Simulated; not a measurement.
Input (wB97X/def2-TZVPD):

Input:
```yaml
crystal:
  periodic: [false, false, false]
  atoms:
    - {symbol: C, position_ang: [-0.00677442, 1.13492425, 0.30903550]}
    - {symbol: C, position_ang: [0.00621328, -1.13287317, 0.31648329]}
    - {symbol: C, position_ang: [0.74276151, 0.00321406, -0.31659517]}
    - {symbol: C, position_ang: [-0.74219232, -0.00529457, -0.31789940]}
    - {symbol: H, position_ang: [-0.00831064, 1.23676748, 1.39372236]}
    - {symbol: H, position_ang: [-0.01170322, 2.07740938, -0.22784986]}
    - {symbol: H, position_ang: [0.00580282, -1.22760088, 1.40181571]}
    - {symbol: H, position_ang: [0.01209977, -2.07885887, -0.21420004]}
    - {symbol: H, position_ang: [1.42548386, 0.00439170, -1.14856569]}
    - {symbol: H, position_ang: [-1.42342090, -0.01193223, -1.15106786]}
basis:
  gaussian:
    orbitals: def2-TZVPD
hamiltonian:
  xc: {name: wB97X}
total_charge: -1
magnetization: {spin_polarized: true, initial_magnetization: 1}
```

Output:

```
Functional definition: wB97X
integrals: 0.12 GiB planned
1002 factors; their error is unknown
integrals: 0.15 GiB planned
402 factors; integrals over basis functions are off by at most 2.7e-6 eV
mean field: 1.60 GiB planned
mean field evaluation 1: about -4241.0176 eV, gradient 1.2e1 eV
mean field evaluation 2: about -4241.8642 eV, gradient 6.3e0 eV
mean field evaluation 4: about -4242.1413 eV, gradient 6.1e-1 eV
mean field evaluation 8: about -4242.1563 eV, gradient 2.3e-1 eV
mean field evaluation 16: about -4242.2030 eV, gradient 8.0e-2 eV
mean field evaluation 32: about -4242.1237 eV, gradient 5.1e-6 eV
integrals: 0.41 GiB planned
a density is far from that of the atoms, so the factors are made again for it
1448 factors; integrals over basis functions are off by at most 1.1e-3 eV
402 factors; integrals over basis functions are off by at most 2.7e-6 eV
mean field: 1.84 GiB planned
mean field evaluation 64: about -4242.1236 eV, gradient 2.6e-3 eV
mean field -4242.12358370 eV, -155.8951662863 hartree, gradient 3.7e-6 eV, S^2 0.750824; 0 other end points of the search recorded, 0 dependent functions left out
reference -4242.12358709 eV, -155.8951664110 hartree; 16, 15 occupied and 186, 187 virtual orbitals, 1448 factors
Total energy: -4242.12358709 eV, -155.8951664110 hartree
```

This state (charge -1, doublet) is run at the relaxed geometry of the species with charge 0 and multiplicity 1.
